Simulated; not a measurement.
Input:

Input:
```yaml
crystal:
  periodic: [false, false, false]
  atoms:
    - {symbol: C, position_ang: [1.53627673, 0.57214827, 0.32255110]}
    - {symbol: C, position_ang: [0.05198928, 0.83817034, 0.12503813]}
    - {symbol: S, position_ang: [-0.85436042, -0.66617625, -0.25128999]}
    - {symbol: H, position_ang: [-1.61383760, -0.85876183, 0.86582543]}
    - {symbol: H, position_ang: [-0.11397751, 1.50680258, -0.72768466]}
    - {symbol: H, position_ang: [2.07101338, 1.53091325, 0.40204664]}
    - {symbol: H, position_ang: [1.72829395, 0.03199031, 1.26074749]}
    - {symbol: H, position_ang: [2.06867853, -0.01403613, -0.46583059]}
basis:
  gaussian:
    orbitals: STO-3G
total_charge: -1
magnetization: {spin_polarized: false}
correlation: {method: ccsd_t, electrons: outside_noble_gas}
```

Predict the final energy.

-470.78380 Eh (CCSD(T)/STO-3G). The basis has 24 functions.

It need not be the lowest isomer of its formula. Whether it binds its extra electron was not tested at this geometry.
